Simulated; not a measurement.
A first try at a ranking of conformers of C4H9ClO, SMILES COCC(C)Cl, using the DFT code, driven from Python.

Run as a notebook:

```python
import dft as az
from rdkit import Chem
from rdkit.Chem import AllChem
```

```python
rd = Chem.AddHs(Chem.MolFromSmiles("COCC(C)Cl"))
ids = list(AllChem.EmbedMultipleConfs(rd, numConfs=20, randomSeed=325, pruneRmsThresh=0.4))
field = [energy for _, energy in AllChem.MMFFOptimizeMoleculeConfs(rd)]
distinct = {round(e, 2): i for i, e in zip(ids, field)}
chosen = sorted(distinct.items())[:5]
found = []
for force_field, index in chosen:
    mol = az.Crystal.molecule()
    for atom, xyz in zip(rd.GetAtoms(), rd.GetConformer(index).GetPositions()):
        mol = mol.atom(atom.GetSymbol(), xyz.round(5).tolist())
    base = (
        mol.calculation()
        .basis(gaussian="cc-pVDZ")
        .functional("r2scan", dispersion="d4")
    )
    found.append(base.run(threads=1, backend="cpu").report["energy"])
print("conformer   MMFF (kcal/mol)   this level (eV)")
for (force_field, index), e in zip(chosen, found):
    print(f"{index:9d} {force_field - chosen[0][0]:17.2f} {(e - min(found)):17.3f}")
```

    Traceback (most recent call last):
      File "<cell 2>", line 16, in <module>
        found.append(base.run(threads=1, backend="cpu").report["energy"])
                     ~~~~~~~~~~~~~~~~~~~~~~~~~~~~~~~~~~~~~~~~~^^^^^^^^^^
    KeyError: 'energy'

Find the fault and give the corrected session.

The fault: the report has no such key (the free energy stands under free_energy_ev). The correction:

```diff
--- before
+++ after
@@
     )
-    found.append(base.run(threads=1, backend="cpu").report["energy"])
+    found.append(base.run(threads=1, backend="cpu").report["free_energy_ev"])
 print("conformer   MMFF (kcal/mol)   this level (eV)")
```

The cells in order, each with its output:

(earlier cells as before)

```python
rd = Chem.AddHs(Chem.MolFromSmiles("COCC(C)Cl"))
ids = list(AllChem.EmbedMultipleConfs(rd, numConfs=20, randomSeed=325, pruneRmsThresh=0.4))
field = [energy for _, energy in AllChem.MMFFOptimizeMoleculeConfs(rd)]
distinct = {round(e, 2): i for i, e in zip(ids, field)}
chosen = sorted(distinct.items())[:5]
found = []
for force_field, index in chosen:
    mol = az.Crystal.molecule()
    for atom, xyz in zip(rd.GetAtoms(), rd.GetConformer(index).GetPositions()):
        mol = mol.atom(atom.GetSymbol(), xyz.round(5).tolist())
    base = (
        mol.calculation()
        .basis(gaussian="cc-pVDZ")
        .functional("r2scan", dispersion="d4")
    )
    found.append(base.run(threads=1, backend="cpu").report["free_energy_ev"])
print("conformer   MMFF (kcal/mol)   this level (eV)")
for (force_field, index), e in zip(chosen, found):
    print(f"{index:9d} {force_field - chosen[0][0]:17.2f} {(e - min(found)):17.3f}")
```

    conformer   MMFF (kcal/mol)   this level (eV)
            7              0.00             0.000
            8              0.69             0.044
            9              0.84             0.034
            3              2.76             0.072

The conformers keep their force-field geometries. It ran for 47 s on 1 thread of Arm Neoverse V1, on a shared host, peak memory 0.33 GiB.

(Lines on the test bed's own set-up are left out of the output.)
